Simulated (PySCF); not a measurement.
Absolute configuration from chiroptical data

Theory: TDDFT CAM-B3LYP/aug-cc-pVDZ circular dichroism and optical rotation, one conformer, gas phase (PySCF). Geometry: GFN2-xTB.

Values for one enantiomer of [C₄H₈FS]+, R in 10⁻⁴⁰ esu² cm² (velocity form):
| λ (nm) | f | R |
| --- | --- | --- |
| 186 | 0.045 | +46.6 |
| 169 | 0.0009 | +1.1 |
| 163 | 0.009 | +3.6 |
| 154 | 0.021 | -13.8 |
| 150 | 0.030 | -11.3 |
| 146 | 0.013 | -34.9 |
| 141 | 0.037 | -5.6 |
| 138 | 0.016 | +24.1 |
| 134 | 0.039 | +38.1 |
| 133 | 0.106 | -75.8 |
| 132 | 0.002 | +1.6 |
| 130 | 0.016 | +7.1 |
| 128 | 0.023 | +3.0 |
| 126 | 0.033 | +27.5 |
| 124 | 0.018 | +6.9 |
| 122 | 0.014 | -3.5 |

[α] at 589.3 nm: +101 deg dm⁻¹ (g/mL)⁻¹ (origin-invariant length gauge).

Question: Which structure gives these signs?
A. C[S@+]1CC[C@H]1F
B. C[S@@+]1CC[C@@H]1F

Answer: A. Its CIP labels in SMILES order are R, S; the other enantiomer gives every sign reversed.

The signs above follow by mirror symmetry from the run on the other enantiomer. Geometry of C[S@@+]1CC[C@@H]1F as run:
```xyz
14

C     1.922   -0.230    0.399
S     0.714   -0.283   -0.941
C    -0.730   -1.103   -0.144
C    -1.501    0.207    0.051
C    -0.418    1.152   -0.473
F    -0.760    1.857   -1.554
H     2.418   -1.198    0.441
H     1.450   -0.007    1.351
H     2.663    0.528    0.155
H    -0.444   -1.618    0.768
H    -1.196   -1.808   -0.829
H    -2.396    0.270   -0.568
H    -1.789    0.408    1.082
H     0.065    1.826    0.240
```

Cost: the PySCF run behind this (14 atoms in its input) took 65 s of wall time on one thread of Intel Xeon Platinum 8488C, with a peak memory of 0.92 GiB. The host was shared with other jobs.
